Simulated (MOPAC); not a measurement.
MOPAC input (PM3):

```
PM3 FORCE THERMO(298,298) PRECISE LET GEO-OK AUX(PRECISION=9) THREADS=1
H3N

N     0.00209659 1   -0.00357348 1    0.10434426 1
H    -0.00187890 1    0.94200731 1   -0.21943067 1
H     0.80202142 1   -0.46028170 1   -0.28360922 1
H    -0.81529268 1   -0.45590287 1   -0.25096264 1
```

From the last part of the output:

```
     H    4   6.195605   0.964916   0.964877   7.057235

          HEAT OF FORMATION =      -3.074006 KCALS/MOLE

          ZERO POINT ENERGY      22.154 KCAL/MOL

           NORMAL COORDINATE ANALYSIS (Total motion = 1 Angstrom)

   Root No.       1         2         3         4         5         6

                 1 A1      1 E       1 E       2 E       2 E       2 A1

                1398.3    1758.8    1758.8    3459.9    3459.9    3661.5

           1   -0.0227   -0.0078   -0.0386   -0.0417    0.0057   -0.0068
           2   -0.0313   -0.0333    0.0149    0.0133    0.0392   -0.0094
           3   -0.0507    0.0241    0.0081    0.0105   -0.0268   -0.0152
           4    0.0109    0.0001    0.0006    0.4752   -0.0654    0.3256
           5    0.1637    0.3865    0.0058   -0.0027    0.0328   -0.0154
           6    0.2655   -0.2013    0.1797   -0.0131   -0.0182   -0.0250
           7    0.1523    0.2969    0.2182    0.0711    0.1494   -0.1155
           8    0.0610    0.0972    0.0706   -0.2827   -0.3774    0.3048
           9    0.2655   -0.0538   -0.2656    0.0213   -0.0029   -0.0250
          10    0.1523   -0.1883    0.3181    0.0330   -0.1637   -0.1155
          11    0.2098   -0.0203   -0.2837    0.1013   -0.2007   -0.1592
          12    0.1737   -0.0795   -0.0267   -0.1541    0.3932    0.2612

           MASS-WEIGHTED COORDINATE ANALYSIS (NORMAL COORDINATES)

   Root No.       1         2         3         4         5         6

                 1 A1      1 E       1 E       2 E       2 E       2 A1

                1398.3    1758.8    1758.8    3459.9    3459.9    3661.5

           1   -0.1433   -0.0488   -0.2392   -0.2539    0.0328   -0.0444
           2   -0.1974   -0.2081    0.0923    0.0807    0.2247   -0.0612
           3   -0.3201    0.1502    0.0501    0.0639   -0.1533   -0.0992
           4    0.0184    0.0002    0.0010    0.7764   -0.1004    0.5705
           5    0.2773    0.6469    0.0096   -0.0044    0.0504   -0.0271
           6    0.4496   -0.3369    0.2985   -0.0213   -0.0279   -0.0439
           7    0.2580    0.4970    0.3624    0.1161    0.2294   -0.2024
           8    0.1034    0.1627    0.1173   -0.4619   -0.5796    0.5341
           9    0.4496   -0.0901   -0.4410    0.0349   -0.0045   -0.0439
          10    0.2580   -0.3151    0.5282    0.0539   -0.2514   -0.2024
          11    0.3554   -0.0339   -0.4712    0.1654   -0.3083   -0.2789
          12    0.2941   -0.1331   -0.0444   -0.2517    0.6039    0.4576

          DESCRIPTION OF VIBRATIONS

 VIBRATION          1    1A1         ATOM PAIR     ENERGY CONTRIBUTION    RADIAL
 FREQUENCY          1398.28         N 1 -- H 2         +33.3% ( 48.3%)      3.1%
 TRANSITION DIPOLE   0.4092         N 1 -- H 4         +33.3% ( 48.3%)      3.1%
 TRAVEL (Ang.)       0.2827         N 1 -- H 3         +33.3% ( 48.3%)      3.1%
 REDUCED MASS        0.6035
 EFFECTIVE MASS      2.2250
 FORCE CONSTANT      0.6952

 VIBRATION          3    1E          ATOM PAIR     ENERGY CONTRIBUTION    RADIAL
 FREQUENCY          1758.79         N 1 -- H 4         +53.9% ( 59.4%)      0.7%
 TRANSITION DIPOLE   0.2809         N 1 -- H 3         +36.4% ( 48.9%)      4.4%
 TRAVEL (Ang.)       0.2937         N 1 -- H 2          +9.6% ( 25.1%)     45.7%
 REDUCED MASS        0.4445
 EFFECTIVE MASS      1.5669
 FORCE CONSTANT      0.8101

 VIBRATION          5    2E          ATOM PAIR     ENERGY CONTRIBUTION    RADIAL
 FREQUENCY          3459.86         N 1 -- H 4         +56.4% ( 77.3%)     98.0%
 TRANSITION DIPOLE   0.2227         N 1 -- H 3         +41.9% ( 66.6%)     96.3%
 TRAVEL (Ang.)       0.1961         N 1 -- H 2          +1.7% ( 13.3%)     27.8%
 REDUCED MASS        0.5069
 EFFECTIVE MASS      1.4728
 FORCE CONSTANT      3.5753

 VIBRATION          6    2A1         ATOM PAIR     ENERGY CONTRIBUTION    RADIAL
 FREQUENCY          3661.51         N 1 -- H 3         +33.3% ( 54.5%)     98.9%
 TRANSITION DIPOLE   0.1709         N 1 -- H 4         +33.3% ( 54.5%)     98.9%
 TRAVEL (Ang.)       0.2366         N 1 -- H 2         +33.3% ( 54.5%)     98.9%
 REDUCED MASS        0.3290
 EFFECTIVE MASS      1.0981
 FORCE CONSTANT      2.5986

      SYMMETRY NUMBER FOR POINT-GROUP C3v =  3

          SYSTEM IS A GROUND STATE

 H3N

          MOLECULE IS NOT LINEAR

          THERE ARE  6 GENUINE VIBRATIONS IN THIS SYSTEM
          THIS THERMODYNAMICS CALCULATION IS LIMITED TO
          MOLECULES WHICH HAVE NO INTERNAL ROTATIONS

                    CALCULATED THERMODYNAMIC PROPERTIES
                                          *
   TEMP. (K)   PARTITION FUNCTION   H.O.F.    ENTHALPY  HEAT CAPACITY ENTROPY
                                   KCAL/MOL   CAL/MOLE    CAL/K/MOL  CAL/K/MOL

 298.00  VIB.     0.1002D+01                     6.7469     0.1651     0.0258
         ROT.     0.6751D+02                   888.2803     2.9808    11.3516
         INT.     0.6762D+02                   895.0272     3.1459    11.3774
         TRA.     0.6795D+26                  1480.4672     4.9680    34.4392
         TOT.                       -3.074    2375.4944     8.1139    45.8166

   *: NOTE: HEATS OF FORMATION ARE RELATIVE TO THE
            ELEMENTS IN THEIR STANDARD STATE AT 298K
              (=  Standard Enthalpy of Formation).

            Hvib:  Zero-point energy is not included.
                   frequencies of less than zero cm-1 are not included.
            Hrot = (3/2)RT
            Htra = (3/2)RT + pV = (5/2)RT

            Heat capacity is Cp, not Cv

          For more information, see: HTTP://OpenMOPAC.net/Manual/thermochemistry.html

           FORCE CONSTANT IN CARTESIAN COORDINATES (Millidynes/A)

    ATOM   CHEMICAL       X               Y               Z
   NUMBER   SYMBOL  FORCE CONSTANT  FORCE CONSTANT  FORCE CONSTANT

      1       N        8.546491        7.997527        6.107957
      2       H        6.948087        0.882558        0.630953
      3       H        1.568931        6.261714        0.630953
      4       H        1.568934        2.046236        4.846428

 **********************
 *                    *
 * JOB ENDED NORMALLY *
 *                    *
 **********************

 == MOPAC DONE ==
```
